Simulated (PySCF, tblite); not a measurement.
Isomers of C4H8N2. Level: GFN2-xTB in tblite, geometry and Hessian alike; calculated harmonic values, unscaled, isolated species. Against measured fundamentals such values can be off by several per cent, at times by over 20. One conformer each.

Electronic energies: PBE0/pcSseg-1 single points on the GFN2-xTB geometries (PySCF, gas phase).

```tsv
SMILES	electronic energy, lowest = 0 (kcal/mol)
C=NN=C(C)C	11.5
CN1CCC=N1	0.0
C=N/N=C\CC	18.1
C=C/C(C)=N\N	10.7
```

Task: How do GFN2-xTB zero-point energies change the relative energies?

Result: 
```json
{"SMILES": "CN1CCC=N1", "ZPE (kcal/mol)": "74.1", "of it from modes above 1550 cm⁻¹": "36.5", "electronic (kcal/mol)": "0.0", "with ZPE, lowest = 0 (kcal/mol)": "0.0", "lowest mode (cm⁻¹)": "135", "rings": "1"}
{"SMILES": "C=C/C(C)=N\\N", "ZPE (kcal/mol)": "72.3", "of it from modes above 1550 cm⁻¹": "40.6", "electronic (kcal/mol)": "10.7", "with ZPE, lowest = 0 (kcal/mol)": "8.9", "lowest mode (cm⁻¹)": "76", "rings": "0"}
{"SMILES": "C=NN=C(C)C", "ZPE (kcal/mol)": "71.8", "of it from modes above 1550 cm⁻¹": "39.5", "electronic (kcal/mol)": "11.5", "with ZPE, lowest = 0 (kcal/mol)": "9.2", "lowest mode (cm⁻¹)": "74", "rings": "0"}
{"SMILES": "C=N/N=C\\CC", "ZPE (kcal/mol)": "72.5", "of it from modes above 1550 cm⁻¹": "39.5", "electronic (kcal/mol)": "18.1", "with ZPE, lowest = 0 (kcal/mol)": "16.5", "lowest mode (cm⁻¹)": "34", "rings": "0"}
```

The zero-point energies span 2.3 kcal/mol, from `C=NN=C(C)C` to `CN1CCC=N1`. The order is unchanged.

Task: And how do the electronic energies of GFN2-xTB itself compare?

Result: `CN1CCC=N1` 0.0; `C=C/C(C)=N\N` 30.1; `C=NN=C(C)C` 15.0; `C=N/N=C\CC` 20.3 kcal/mol, lowest = 0. Against the energies above, taken from the same isomer `CN1CCC=N1`, the largest difference is 19.4 kcal/mol.

Task: What do entropy and thermal enthalpy add at 298.15 K and 1 bar (rigid rotor, harmonic oscillator, one conformer each)?

Result: 
```
    SMILES  point group  symmetry number  S (cal/(mol K))  H − H(0) (kcal/mol)  ZPE + H − H(0) − TS (kcal/mol)
 CN1CCC=N1           C1                1             76.2                 4.34                            55.7
C=NN=C(C)C           C1                1             84.7                 5.40                            52.0
C=N/N=C\CC           C1                1             84.0                 5.12                            52.5
```

Not tabulated: `C=C/C(C)=N\N` (point group not settled).

Wall times with 14 atoms in the input, where recorded: PBE0/pcSseg-1 NMR shielding in PySCF (4 runs), 11 to 39 s each. They ran on one thread of Arm Neoverse V1 or Intel Xeon Platinum 8488C (where recorded). The times give a sense of scale. Some hosts were shared with other jobs.
